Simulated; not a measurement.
Input file:

```yaml
crystal:
  periodic: [false, false, false]
  atoms:
    - {symbol: B, position_ang: [0.002352, -0.192638, 1.169273]}
    - {symbol: Ga, position_ang: [0.001532, -0.013707, -0.786125]}
    - {symbol: N, position_ang: [0.049469, -0.041046, -2.620093]}
    - {symbol: H, position_ang: [-0.053353, 0.247391, 2.236946]}
basis:
  gaussian: {orbitals: STO-3G}
magnetization: {spin_polarized: false, initial_magnetization: 2}
correlation: {method: mp2, frozen_orbitals: {B: 9}}
```

```sh
$ dft run in.yaml --threads 1 --pin off --events-out ev --progress --plain --max-ram 2393MiB
```

(1) One thing in this input was set wrong on purpose, beside settings that are merely unusual. What is the gravest fault, and what does the program do?

Answers

(1) Wrong frozen-orbital counts. How the run ends: refused.
```
Error: "frozen_orbitals" has no count for Ga
```

The MP2/STO-3G run behind this (4 atoms in its input) lasted 0.03 s of wall time on one thread of Arm Neoverse V1. The host was shared with other jobs. The program was a development build.
